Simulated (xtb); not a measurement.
xtb input (GFN-FF):

```bash
xtb mol.xyz --gfnff --opt tight --chrg 0 --uhf 1
```
mol.xyz:
```
3

C      0.04971801     0.58373572    -0.00114401
O      0.07409359    -0.58783396    -0.00094961
H     -0.89105678     1.20025732     0.01446098
```

End of the output:

```
         :::::::::::::::::::::::::::::::::::::::::::::::::::::
         ::                     SUMMARY                     ::
         :::::::::::::::::::::::::::::::::::::::::::::::::::::
         :: total energy              -0.358840971435 Eh    ::
         :: gradient norm              0.000014236427 Eh/a0 ::
         ::.................................................::
         :: bond energy               -0.339305268164 Eh    ::
         :: angle energy               0.000116120378 Eh    ::
         :: torsion energy             0.000000000000 Eh    ::
         :: repulsion energy           0.023889471173 Eh    ::
         :: electrostat energy        -0.043209406624 Eh    ::
         :: dispersion energy         -0.000331888198 Eh    ::
         :: HB energy                  0.000000000000 Eh    ::
         :: XB energy                  0.000000000000 Eh    ::
         :: bonded atm energy          0.000000000000 Eh    ::
         :: external energy            0.000000000000 Eh    ::
         :: add. restraining           0.000000000000 Eh    ::
         :: total charge               0.000000000000 e     ::
         :::::::::::::::::::::::::::::::::::::::::::::::::::::

           -------------------------------------------------
          |                Property Printout                |
           -------------------------------------------------

molecular dipole:
                 x           y           z       tot (Debye)
 q only:       -0.543       0.864       0.009       2.594
           -------------------------------------------------
          |                Geometry Summary                 |
           -------------------------------------------------

      molecular mass/u    :       29.0180816
   center of mass at/Å    :        0.0229267      -0.0662956      -0.0003537
  moments of inertia/u·Å² :        0.3757284E+00   0.1282940E+02   0.1320513E+02
rotational constants/cm⁻¹ :        0.4486653E+02   0.1313985E+01   0.1276598E+01

 * 1 selected distances

     #   Z          #   Z                                           value/Å
     1   6 C        3   1 H                                       1.0326997 (max)

 * 1 distinct bonds (by element types)

   Z      Z             #   av. dist./Å        max./Å        min./Å
   1 H    6 C           1     1.0326997     1.0326997     1.0326997

optimized geometry written to: xtbopt.xyz

           -------------------------------------------------
          | TOTAL ENERGY               -0.358840971435 Eh   |
          | GRADIENT NORM               0.000014236427 Eh/α |
           -------------------------------------------------
########################################################################
[WARNING] Runtime exception occurred
-1- gfnff_setup: Could not read topology file.
########################################################################

------------------------------------------------------------------------
------------------------------------------------------------------------
 total:
 SCF:
 ANC optimizer:
Note: The following floating-point exceptions are signalling: IEEE_UNDERFLOW_FLAG IEEE_DENORMAL
normal termination of xtb
```
